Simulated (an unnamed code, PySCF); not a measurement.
Breaking the C1–F2 bond in CH3F (SMILES CF) (multiplicity 1 held, fragments rigid). Energies count from the point at 1.389 Å.
Geometry at that point (charge 0, multiplicity 1):
```json
[
 {"atom": "C", "x (Å)": "-0.6265", "y (Å)": "0.0911", "z (Å)": "0.0607"},
 {"atom": "F", "x (Å)": "0.7421", "y (Å)": "-0.1079", "z (Å)": "-0.0719"},
 {"atom": "H", "x (Å)": "-0.9057", "y (Å)": "-0.0669", "z (Å)": "1.1034"},
 {"atom": "H", "x (Å)": "-0.8646", "y (Å)": "1.1120", "z (Å)": "-0.2408"},
 {"atom": "H", "x (Å)": "-1.1493", "y (Å)": "-0.6208", "z (Å)": "-0.5795"}
]
```

Restricted levels (R-, RO-) in cc, def2 and unpolarised 6-31G sets keep to the state of the molecule at rest. Unrestricted levels (U-) break spin symmetry where that is lower. Active spaces are followed from a long bond inwards. Left out are points that failed, MP2 points that dive below the minimum, coupled-cluster points behind a jump of the amplitudes or a sharp parting from full CI or MRCI, small-basis points behind a change of solution, and semi-empirical points at long bonds. Levels need not reach the same state.

Cores are frozen in the correlated methods. Rows in 6-31G* carry no dispersion term and start afresh at each structure (6-31G* with six Cartesian d functions).

The values were computed with the unnamed code; PySCF for 6-31G* rows.

Energies in kcal/mol.

```tsv
R (Å)	R-HF/6-31G*	U-wB97X-V/cc-pVTZ	R-CCSD(T)/cc-pVTZ	FIC-MRCISD+Q on CASSCF(6,4)/cc-pVTZ
1.111	54.6	56.9	56.4	56.1
1.250	8.0	(withheld)	9.8	9.7
1.389	0.0	0.0	0.0	0.0
1.528	9.7	6.9	6.9	7.0
1.667	26.7	21.1	20.7	20.9
1.876	56.1	46.5	44.8	45.0
2.084	84.4	71.2	66.9	67.5
2.431	124.3	99.2	92.2	94.7
2.779	155.3	112.0	95.4	107.9
3.195	183.3	118.6	51.5	113.4
3.751	207.8	(withheld)	-85.3	115.2
4.446	left out	121.8	-223.0	115.6
```

Q: Complete the blanks.

A: 
- 3.751, U-wB97X-V/cc-pVTZ: 121.2
- 1.250, U-wB97X-V/cc-pVTZ: 10.0

Doubts at one or more of the structures used: a restricted determinant that unrestricted orbitals would lower (R-HF/6-31G*, R-CCSD(T)/cc-pVTZ); a spin-contaminated determinant (U-wB97X-V/cc-pVTZ); T1 above 0.05 (R-CCSD(T)/cc-pVTZ); other coupled-cluster roots lie near (R-CCSD(T)/cc-pVTZ); active orbitals that take no part (FIC-MRCISD+Q on CASSCF(6,4)/cc-pVTZ).
